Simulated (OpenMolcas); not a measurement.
# SO2 (sulfur dioxide): a chain of runs

Aim: the energy (HF/ANO-R0), then the vertical excitations (CASSCF(6,6)/ANO-R2), then the vertical excitations (CASPT2(6,6)/ANO-R2) of SO2 (sulfur dioxide). 

The results are computed with OpenMolcas 26.06.

### Step 1. The system as given

SO2: 3 atoms, total charge 0, spin state singlet. As SMILES, `O=S=O`. The coordinates come from a PBE0-D4/def2-TZVP relaxation.

Bond lengths: O1–S2 1.431 Å, S2–O3 1.431 Å. Angles: O1–S2–O3 118.9°.

### Step 2. A single-point energy at HF/ANO-R0 (sfX2C) (run 1)

geom.xyz reads:

```xyz
3

O     -0.974420     0.645900    -0.459510
S      0.269520     0.357380     0.186790
O      0.704900    -1.003280     0.272720
```

step1.input reads:

```
>>> EXPORT MOLCAS_PRINT=2

&gateway
  coord=geom.xyz
  basis=ANO-R0
  group=NoSym

&seward

&scf
  prorbitals=0
```

Run with:

```
export MOLCAS_MEM=1860
pymolcas step1.input > step1.log
```

Standard output:

```text
--- Start Module: gateway ---
[...]
--- Stop Module: gateway /rc=_RC_ALL_IS_WELL_ ---
--- Start Module: seward ---
[...]
      Basis functions           19
--- Stop Module: seward /rc=_RC_ALL_IS_WELL_ ---
[...]
--- Start Module: scf ---
[...]
       Convergence after  10 Iterations
[...]
::    Total SCF energy                               -547.8364007386
[...]
      Total spin, S                                     0.0000000000
[...]
      Total electronic charge=   32.000000
      Total            charge=   -0.000000
[...]
      Dipole Moment (debye):
      Origin of the operator (angstrom)=    0.0673    0.0893    0.0467
                   X=  6.9467E-01               Y=  9.2111E-01               Z=  4.8144E-01           Total=  1.2501E+00
      Quadrupole Moment (debye*angstrom):
[...]
--- Stop Module: scf /rc=_RC_ALL_IS_WELL_ ---
[...]
```

It took 2.1 s on 1 thread of Arm Neoverse V1, shared host; peak memory 0.41 GiB.

### Step 3. The excited states at CASSCF(6,6)/ANO-R2 (sfX2C, RICD fitting, 3 states averaged) (run 2)

geom.xyz is that of step 2.

step2.inp reads:

```
* O2S CASSCF
>>> EXPORT MOLCAS_PRINT=2

&GATEWAY
  COORD=geom.xyz
  BASIS=ANO-R0
  GROUP=NoSym

&SEWARD

&RASSCF
  FILEORB=$CurrDir/step1.ScfOrb
  SPIN=1
  NACTEL=6 0 0
  INACTIVE=13
  RAS2=6
  CIROOT=3 3 1
  ORBLISTING=Nothing
>>> COPY $Project.RunFile RUNFIL1
>>> COPY $Project.RasOrb INPORB

&GATEWAY
  COORD=geom.xyz
  BASIS=ANO-R2
  GROUP=NoSym
  RICD

&SEWARD
>>> COPY $Project.RunFile RUNFIL2

&EXPBAS

&RASSCF
  FILEORB=$Project.ExpOrb
  SPIN=1
  NACTEL=6 0 0
  INACTIVE=13
  RAS2=6
  CIROOT=3 3 1
  ORBLISTING=Nothing
  ORBAPPEAR=Compact
```

Run with:

```
export MOLCAS_MEM=1860
pymolcas step2.inp > step2.log
```

Standard output:

```text
[...]
      Basis functions           19
[...]
      Number of active orbitals                  6
[...]
      Spin quantum number                      0.0
[...]
      Active orbitals                            6
[...]
      Number of CSFs                           175
[...]
      Number of root(s) required                 3
[...]
      Convergence after 12 iterations
[...]
      Natural orbitals and occupation numbers for root  1
      sym 1:   1.974661   1.974133   1.710457   0.291955   0.025280   0.023513
      Natural orbitals and occupation numbers for root  2
      sym 1:   1.778397   1.195734   1.795919   1.201841   0.017874   0.010236
      Natural orbitals and occupation numbers for root  3
      sym 1:   1.273319   1.707334   1.721918   1.275745   0.009635   0.012049
      ************************************************************************************************************************
      *                                                    Final results                                                     *
[...]
::    RASSCF root number  1 Total energy:   -547.97895205
::    RASSCF root number  2 Total energy:   -547.88052845
::    RASSCF root number  3 Total energy:   -547.86439090
[...]
      Basis functions          105
[...]
      Convergence after 15 iterations
[...]
      Natural orbitals and occupation numbers for root  1
      sym 1:   1.973002   1.975508   1.940860   0.060432   0.026041   0.024156
      Natural orbitals and occupation numbers for root  2
      sym 1:   1.081609   1.879749   1.921625   1.077989   0.021793   0.017235
[...]
::    RASSCF root number  1 Total energy:   -548.56141147
::    RASSCF root number  2 Total energy:   -548.38173679
::    RASSCF root number  3 Total energy:   -548.37924181
[...]
      Total electronic charge=   32.000000
      Total            charge=   -0.000000
[...]
```

Wall time 18 s (1 thread of Arm Neoverse V1, shared host); peak memory 0.41 GiB.

The roots found:

```
excited state  energy (eV)
            1        4.889
            2        4.957
```

### Step 4. The excited states at CASPT2(6,6)/ANO-R2 (sfX2C, RICD fitting, ipea shift 0.25 Eh, pt2 variant MS, 3 states averaged) (run 3)

geom.xyz is that of step 3.

step3.inp reads:

```
* O2S CASPT2

&gateway
  coord = geom.xyz
  basis = ANO-R2
  group = NoSym
  ricd

&seward

&rasscf
  fileorb = $CurrDir/step2.RasOrb
  spin = 1
  nactel = 6 0 0
  inactive = 13
  ras2 = 6
  ciroot = 3 3 1
  orblisting = Nothing
  orbappear = Compact

&caspt2
  multistate = all
  imaginary = 0.2

&rassi
  nrofjobiphs = 1 all
  iphnames
  JOBMIX
  ejob
```

Run with:

```
export MOLCAS_MEM=1860
pymolcas step3.inp > step3.log
```

Standard output:

```text
--- Start Module: gateway ---
[...]
      Basis functions          105
[...]
      Number of active orbitals                  6
[...]
      Spin quantum number                      0.0
[...]
      Active orbitals                            6
[...]
      Number of CSFs                           175
[...]
      Number of root(s) required                 3
[...]
      Convergence after  4 iterations
[...]
      printout of CI-coefficients larger than  0.05 for root  1
      energy=    -548.561412
      conf/sym  111111     Coeff  Weight
             1  222000  -0.97102 0.94289
            11  220200   0.13723 0.01883
            20  2udu0d  -0.05718 0.00327
            24  u2dud0  -0.06510 0.00424
            39  ud20ud   0.07660 0.00587
            43  022020   0.05309 0.00282
[...]
      Natural orbitals and occupation numbers for root  1
      sym 1:   1.973002   1.975508   1.940860   0.060433   0.026041   0.024156
      Natural orbitals and occupation numbers for root  2
      sym 1:   1.081610   1.879749   1.921625   1.077989   0.021793   0.017235
      Natural orbitals and occupation numbers for root  3
      sym 1:   1.886903   1.071391   1.931584   1.068195   0.021783   0.020144
      ************************************************************************************************************************
      *                                                    Final results                                                     *
[...]
::    RASSCF root number  1 Total energy:   -548.56141157
::    RASSCF root number  2 Total energy:   -548.38173670
[...]
::    MS-CASPT2 Root  3     Total energy:   -548.98797704
[...]
--- Start Module: rassi ---
[...]
::    RASSI State    1     Total energy:    -549.16463787937300
::    RASSI State    2     Total energy:    -548.99497369608207
::    RASSI State    3     Total energy:    -548.98797703684363
[...]
```

Wall time 19 s (1 thread of Arm Neoverse V1, shared host); peak memory 0.15 GiB.

The roots found:

```
excited state  energy (eV)  strength
            1        4.617    0.0138
            2        4.807    0.0000
```

### Step 5. Outcome

| quantity | value |
| --- | --- |
| run 1, HF/ANO-R0: total energy | -547.83640 Eh |
| run 1, HF/ANO-R0: dipole moment | 1.25 D |
| run 1, HF/ANO-R0: HOMO energy | -9.08 eV |
| run 1, HF/ANO-R0: LUMO energy | 3.05 eV |
| run 1, HF/ANO-R0: HOMO–LUMO gap | 12.12 eV |
| run 2, CASSCF(6,6)/ANO-R2: energy of the lowest of 3 roots | -548.56141 Eh |
| run 2, CASSCF(6,6)/ANO-R2: dipole moment (CASSCF density) | 2.18 D |
| run 2, CASSCF(6,6)/ANO-R2: lowest excitation energy within this active space | 4.89 eV |
| run 3, CASPT2(6,6)/ANO-R2: energy of the lowest of 3 roots | -549.16464 Eh |
| run 3, CASPT2(6,6)/ANO-R2: dipole moment (CASSCF density) | 2.18 D |
| run 3, CASPT2(6,6)/ANO-R2: lowest excitation energy within this active space | 4.62 eV |

**Reading.** The orbitals (run 2, CASSCF(6,6)/ANO-R2) are averaged over several states, so each root lies above its own optimum (it can stand above Hartree-Fock), and forces and dipoles share that bias. The brightest of the 2 transitions from the ground state lies at 4.62 eV (269 nm, f = 0.014).
